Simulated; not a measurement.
# Telling isomers of CH2B2 apart by their spectra

These gas-phase data were calculated for one isomer of CH2B2 at PBE0-D3(BJ)/def2-SVP (harmonic, unscaled wavenumbers; equilibrium rotational constants with average atomic masses):

```
rotational constants            : 9.458 GHz
all wavenumbers above 1500 cm⁻¹ : 2850, 2832, 1946
dipole moment                   : 0.00 D (PBE0/def2-TZVPD)
```

Candidates:

(1) `B=C=B`, a singlet
(2) `B1=CB1`, a singlet

Task: Which candidate do the data belong to?

Result: Candidate (1). 2 modes lie between 2350 and 2900 cm⁻¹, one for each B–H bond, while (2) has 1.

The same quantities for all candidates:

```tsv
	rotational constants (GHz)	wavenumbers above 1500 cm⁻¹	dipole (D)	E above the lowest, PBE0-D3(BJ)/def2-SVP (kcal/mol)
(1)	9.458	2850, 2832, 1946	0.00	0.0
(2)	38.07, 25.23, 15.18	3308, 2752, 1571	1.00	20.6
```

Each candidate is one conformer. Programs: an electronic-structure code.

Run times: 6 timed runs behind this (inputs of 5 atoms) needed 5.7 to 69 s of wall time each (median 11 s), on one thread of AMD EPYC (Zen 3). The hosts were shared, and the program was a development build.
